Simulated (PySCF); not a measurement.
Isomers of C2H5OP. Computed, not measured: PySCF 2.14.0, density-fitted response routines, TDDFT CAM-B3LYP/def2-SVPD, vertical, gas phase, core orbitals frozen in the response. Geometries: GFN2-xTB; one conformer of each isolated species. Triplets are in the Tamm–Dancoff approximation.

A. `C=PCO`
B. `O=[PH]1CC1`
C. `[H]/P=C\OC`

Lowest singlet levels (six at most, fewer where fewer were computed) with oscillator strengths:

1. 192 nm (f 0.007); 179 nm (f 0.000); 173 nm (f 0.047); 171 nm (f 0.016); 167 nm (f 0.081); 163 nm (f 0.001); T1 6.00 eV
2. 280 nm (f 0.007); 218 nm (f 0.163); 200 nm (f 0.023); 192 nm (f 0.013); 181 nm (f 0.054); 174 nm (f 0.041); T1 2.95 eV
3. 231 nm (f 0.238); 223 nm (f 0.009); 200 nm (f 0.016); 191 nm (f 0.054); 181 nm (f 0.000); 178 nm (f 0.010); T1 2.87 eV

Question: Which spectrum belongs to which structure?

Answer: 1 = B, 2 = A, 3 = C.
- A: S1 at 4.43 eV, HOMO→LUMO (93%); Löwdin shares by element: HOMO phosphorus 46%, oxygen 24%, carbon 23%; LUMO phosphorus 46%, carbon 42%; HOMO -8.63 and LUMO -0.43 eV.
- B: S1 at 6.45 eV, HOMO→LUMO+3 (81%), HOMO→LUMO+1 (13%); Löwdin shares by element: HOMO oxygen 41%, carbon 33%, phosphorus 19%; LUMO carbon 36%, hydrogen 30% or more (atoms not listed hold the other 34%); HOMO -8.76 and LUMO 1.35 eV; point group Cs, 1 of its 6 listed states under f = 0.0005.
- C: S1 at 5.37 eV, HOMO→LUMO (94%); Löwdin shares by element: HOMO phosphorus 42%, carbon 28% or more, oxygen 20%, hydrogen 5% or more; LUMO phosphorus 42%, carbon 34% or more, oxygen 12%, hydrogen 6% or more; HOMO -7.96 and LUMO 0.08 eV; point group Cs, 1 of its 6 listed states under f = 0.0005.

Cost: 3 timed runs behind this (TDDFT CAM-B3LYP/def2-SVPD; inputs of 9 atoms) took 7.4 to 25 s of wall time each, on one thread of Arm Neoverse N1 or Intel Xeon 6975P-C (where recorded). Some hosts were shared with other jobs.
